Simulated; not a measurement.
System: aminoborane, BNH$_{4}$, net charge 0, singlet state. SMILES: BN
Structure (B3LYP-D3(BJ)/def2-TZVP minimum search):
```
B
N 1 1.3876
H 2 1.0069 1 123.31
H 2 1.0069 3 113.37 1 180.00
H 1 1.1928 2 119.04 3 0.00
H 1 1.1928 5 121.92 2 180.00
```
Charge 0, spin multiplicity 1.

B3LYP/STO-3G beside other levels, property by property. Terms: 6-31G* and kin with 6d, 5d where marked; 6-311+G** with 5d; each state is the SCF solution reached for its charge and spin; atomisation electronic, to ground-state atoms; open shells spin-unrestricted; spin-orbit terms left out; frozen cores in correlated levels; non-relativistic; dispersion terms only where a functional's name holds one. CBS(X,Y): correlation extrapolated as X^-3; Hartree-Fock from the larger set. [CCSD(T)-MP2]/basis is that difference in the basis named. Ab initio and DFT rows: single points at B3LYP-D3(BJ) geometries, with unscaled harmonic terms from B3LYP/6-31G* at its own minima, enthalpies of formation by atomisation with measured atoms. Levels can end on unlike triplets.

Coupled cluster is a level with limits of its own, used here on species with T1 under 0.025 (0.045 for open shells) and stable references: (a) RI-MP2/CBS(aug-cc-pVTZ,aug-cc-pVQZ)+[CCSD(T)-MP2]/aug-cc-pVTZ; (b) CCSD(T)/CBS(def2-TZVPPD,def2-QZVPPD).

```csv
property,B3LYP/STO-3G,PBE/6-31G*,B3LYP/6-311+G**,wB97X-V/def2-TZVPD,to compare with
vertical ionisation energy to the doublet (eV),10.08,11.04,11.40,11.36,11.44 coupled cluster (a)
"B-H bond dissociation enthalpy at 298 K, to [BH]N (BNH3) + H atom (kcal/mol)",141.4,103.1,104.6,106.1,105.9 coupled cluster (b)
"vertical triplet-singlet gap, E(triplet) - E(singlet) (eV)",7.60,6.22,6.33,6.57,6.52 coupled cluster (a)
atomisation energy (kcal/mol),600.7,505.0,503.5,503.2,499.8 coupled cluster (b)
"B-N bond dissociation enthalpy at 298 K, to [BH2] (BH2) + [NH2] (NH2) (kcal/mol)",167.6,143.5,137.4,141.1,141.2 coupled cluster (b)
enthalpy of formation at 298 K (kcal/mol),-118.0,-22.4,-20.8,-20.5,-17.1 coupled cluster (b)
```

As the rows show:
- vertical ionisation energy to the doublet: B3LYP/STO-3G lies 1.36 eV below coupled cluster.
- B-H bond dissociation enthalpy at 298 K, to [BH]N (BNH3) + H atom: B3LYP/STO-3G lies 35.5 kcal/mol above coupled cluster.
- vertical triplet-singlet gap, E(triplet) - E(singlet): B3LYP/STO-3G lies 1.08 eV above coupled cluster.
- atomisation energy: B3LYP/STO-3G lies 100.9 kcal/mol above coupled cluster.
- B-N bond dissociation enthalpy at 298 K, to [BH2] (BH2) + [NH2] (NH2): B3LYP/STO-3G lies 26.4 kcal/mol above coupled cluster.
- enthalpy of formation at 298 K: B3LYP/STO-3G lies 100.9 kcal/mol below coupled cluster.

The properties are those with a value to compare with, at most eight drawn at random. No case is left out for the size of its miss. Left out are saddle points of the reference geometry, anions that the best level run finds unbound, excited spin states, species near biochemistry, cases with under five habitual levels, runs that failed or whose electronic state is in doubt, and table entries that another table contradicts.
